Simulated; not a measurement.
A run for the program: R-PBE0/def2-TZVPPD on CH2O (SMILES C=O) with ghost functions, monomers drawn apart or pushed together. Files ending in .json are basis or fitting sets from the Basis Set Exchange.

Input:
```yaml
crystal:
  periodic: [false, false, false]
  atoms:
    - {symbol: C, position_ang: [0.46416008, 0.36351899, 2.86277880]}
    - {symbol: O, position_ang: [0.64046215, -0.65724510, 2.25670411]}
    - {symbol: H, position_ang: [0.06919076, 1.27190128, 2.37128825]}
    - {symbol: H, position_ang: [0.68852610, 0.44541837, 3.94343808]}
basis:
  gaussian:
    orbitals: def2-TZVPPD.json
    ghost_atoms:
      - {symbol: C, position_ang: [-0.23779927, 0.42744855, -0.08653006]}
      - {symbol: O, position_ang: [-0.15904852, -0.39719256, -0.84732123]}
hamiltonian:
  xc: {name: PBE0}
scf: {lower_state_search: off}
```

Task: Give the final energy of this run.

Result: -114.4201 hartree.
